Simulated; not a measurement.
Species: C3H7O (charge 0, doublet). SMILES: C(OC)[CH2]
Geometry from a B3LYP-D3(BJ)/def2-TZVP optimisation:
```
C
H 1 1.1047
H 1 1.1081 2 105.45
O 1 1.4131 2 110.22 3 118.14
C 4 1.4094 1 112.77 2 -59.07
H 5 1.0887 4 107.35 1 -179.82
H 5 1.0980 6 109.01 4 120.90
H 5 1.0981 6 109.05 7 118.19
C 1 1.4753 2 110.77 3 -119.93
H 9 1.0796 1 119.91 2 -136.11
H 9 1.0802 10 119.77 1 174.62
```
Charge 0, spin multiplicity 2.

Wanted: atomisation energy, in kcal/mol. Terms: spin-orbit terms left out; open shells spin-unrestricted; atomisation electronic, to ground-state atoms; frozen cores in correlated levels; non-relativistic; dispersion terms only where a functional's name holds one. CBS(X,Y): correlation extrapolated as X^-3; Hartree-Fock from the larger set. [CCSD(T)-MP2]/basis is that difference in the basis named. First-principles rows: single points at B3LYP-D3(BJ) geometries.

```tsv
species	coefficient	E at HF/STO-3G, Eh	E at PBE0/def2-TZVPD, Eh
[CH2]COC	-1	-190.06947	-193.51754
C atom	+3	-37.19839	-37.80543
H atom	+7	-0.46658	-0.50104
O atom	+1	-73.80415	-75.01925
```

Coupled cluster is a level with limits of its own, used here on species with T1 under 0.025 (0.045 for open shells) and stable references: RI-MP2/CBS(cc-pVTZ,cc-pVQZ)+[CCSD(T)-MP2]/cc-pVDZ. Value to compare with, RI-MP2/CBS(cc-pVTZ,cc-pVQZ)+[CCSD(T)-MP2]/cc-pVDZ: 986.7 kcal/mol. 1 Eh = 627.5095 kcal/mol.

Task: Work the quantity out at each level, and compare with RI-MP2/CBS(cc-pVTZ,cc-pVQZ)+[CCSD(T)-MP2]/cc-pVDZ.

Result: 
- HF/STO-3G: the sum of coefficient times E is 1.40409 Eh, or 881.08 kcal/mol. Result: 881.1 kcal/mol. Its difference against RI-MP2/CBS(cc-pVTZ,cc-pVQZ)+[CCSD(T)-MP2]/cc-pVDZ is -105.6 kcal/mol.
- PBE0/def2-TZVPD: the sum of coefficient times E is 1.57472 Eh, or 988.15 kcal/mol. Result: 988.2 kcal/mol. Its difference against RI-MP2/CBS(cc-pVTZ,cc-pVQZ)+[CCSD(T)-MP2]/cc-pVDZ is 1.5 kcal/mol.
